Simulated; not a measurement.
Job for the program: R-CCSD(T)/aug-cc-pV(D+d)Z on C2H6 (SMILES CC) with ghost functions, monomers drawn apart or pushed together. Files ending in .json are basis or fitting sets from the Basis Set Exchange.

Input:
```yaml
crystal:
  periodic: [false, false, false]
  atoms:
    - {symbol: C, position_ang: [-0.88101590, -0.23103521, 4.93541271]}
    - {symbol: C, position_ang: [0.64462623, -0.19607687, 4.94289998]}
    - {symbol: H, position_ang: [-1.28018873, 0.04768610, 3.95853946]}
    - {symbol: H, position_ang: [-1.29532398, 0.46258164, 5.66947823]}
    - {symbol: H, position_ang: [-1.25569650, -1.22785974, 5.17658696]}
    - {symbol: H, position_ang: [1.06479184, -0.90234738, 4.22342688]}
    - {symbol: H, position_ang: [1.04454736, -0.45649077, 5.92469938]}
    - {symbol: H, position_ang: [1.01986186, 0.79835975, 4.69083779]}
basis:
  gaussian:
    orbitals: aug-cc-pV_D+d_Z.json
    ghost_atoms:
      - {symbol: S, position_ang: [0.14783482, 0.12317471, -0.19878010]}
      - {symbol: H, position_ang: [0.90338942, 0.48977931, 0.84802223]}
      - {symbol: H, position_ang: [-0.29284410, -0.97515933, 0.43460213]}
magnetization: {spin_polarized: false}
correlation: {method: ccsd_t, electrons: outside_noble_gas}
scf: {lower_state_search: off}
```

The head of its log:

```
WARN dft: RAYON_NUM_THREADS=1 ignored (pool sized by the plan → 1); use --threads N
Functional definition: HF
these checks for a lower state are left out or cut short: stability, starts, cluster_reference, orbital_swaps, neighbouring_geometries, increment
integrals: 0.38 GiB planned
1331 factors; integrals over basis functions are off by at most 7.8e-4 eV
mean field: 0.32 GiB planned
mean field evaluation 1: about -2153.7767 eV, gradient 3.0e1 eV
mean field evaluation 2: about -2153.7767 eV, gradient 3.0e1 eV
mean field evaluation 4: about -2156.1336 eV, gradient 2.3e0 eV
mean field evaluation 8: about -2156.1563 eV, gradient 3.7e-4 eV
mean field -2156.15633434 eV, -79.2372837919 hartree, gradient 2.0e-6 eV, S^2 0.000000; 0 other end points of the search recorded, 0 dependent functions left out
2 core orbitals not correlated
reference -2156.15633434 eV, -79.2372837919 hartree; 7, 7 occupied and 141, 141 virtual orbitals, 1331 factors
```

### Question
Predict the final total energy.

### Answer
-79.5973 hartree (reference determinant -79.2373, T1 diagnostic 0.007).
